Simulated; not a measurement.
A run for the program: R-CCSD(T)/aug-cc-pVDZ on CH3NO (SMILES NC=O) with ghost functions, monomers drawn apart or pushed together.

Input:
```yaml
crystal:
  periodic: [false, false, false]
  atoms:
    - {symbol: N, position_ang: [-1.09438581, -0.41701169, 0.19488816]}
    - {symbol: C, position_ang: [0.17476864, -0.31409176, -0.25772230]}
    - {symbol: O, position_ang: [1.15684880, -0.19003412, 0.44470138]}
    - {symbol: H, position_ang: [-1.26773666, -0.38533571, 1.19083245]}
    - {symbol: H, position_ang: [-1.86450114, -0.51025516, -0.44307836]}
    - {symbol: H, position_ang: [0.24062549, -0.35618308, -1.36008606]}
basis:
  gaussian:
    orbitals: aug-cc-pVDZ
    ghost_atoms:
      - {symbol: Se, position_ang: [0.12062392, -0.02176368, 3.26802869]}
      - {symbol: H, position_ang: [-0.30451861, -0.72929273, 4.48890613]}
      - {symbol: H, position_ang: [0.90532773, -1.16941493, 2.80160016]}
magnetization: {spin_polarized: false}
correlation: {method: ccsd_t, electrons: outside_noble_gas}
scf: {lower_state_search: off}
```

Program output:

```
WARN dft: RAYON_NUM_THREADS=1 ignored (pool sized by the plan → 1); use --threads N
Functional definition: HF
these checks for a lower state are left out or cut short: stability, starts, cluster_reference, orbital_swaps, neighbouring_geometries, increment
integrals: 0.38 GiB planned
1310 factors; integrals over basis functions are off by at most 8.0e-4 eV
mean field: 0.34 GiB planned
mean field evaluation 1: about -4594.4780 eV, gradient 4.0e1 eV
mean field evaluation 2: about -4594.4789 eV, gradient 4.0e1 eV
mean field evaluation 4: about -4597.6839 eV, gradient 4.1e0 eV
mean field evaluation 8: about -4597.7384 eV, gradient 3.8e-1 eV
mean field -4597.73999023 eV, -168.9638281809 hartree, gradient 1.5e-6 eV, S^2 0.000000; 0 other end points of the search recorded, 0 dependent functions left out
3 core orbitals not correlated
reference -4597.73999023 eV, -168.9638281809 hartree; 9, 9 occupied and 138, 138 virtual orbitals, 1310 factors
second order -13.89076293 eV of doubles, -0.00000000 eV of singles
coupled cluster: 1.12 GiB planned
cycle   1  -13.85753539 eV  change    3.3e-2 eV  update   1.0e-1
cycle   2  -14.23043590 eV  change   -3.7e-1 eV  update   3.2e-2
cycle   3  -14.34109578 eV  change   -1.1e-1 eV  update   1.8e-2
cycle   4  -14.33753706 eV  change    3.6e-3 eV  update   4.9e-3
cycle   5  -14.33321400 eV  change    4.3e-3 eV  update   2.3e-3
cycle   6  -14.33373140 eV  change   -5.2e-4 eV  update   7.1e-4
cycle   7  -14.33371426 eV  change    1.7e-5 eV  update   3.0e-4
cycle   8  -14.33352750 eV  change    1.9e-4 eV  update   1.1e-4
cycle   9  -14.33350527 eV  change    2.2e-5 eV  update   4.2e-5
cycle  10  -14.33353694 eV  change   -3.2e-5 eV  update   1.9e-5
cycle  11  -14.33351777 eV  change    1.9e-5 eV  update   7.4e-6
perturbative correction -0.52013511 eV, -0.0191146128 hartree
Total energy: -4612.59364311 eV, -169.5096898562 hartree
Checks for a lower state left out: stability, starts, cluster_reference, orbital_swaps, neighbouring_geometries, increment
```

The run converged.

Cost: around 25 core-seconds (rough).
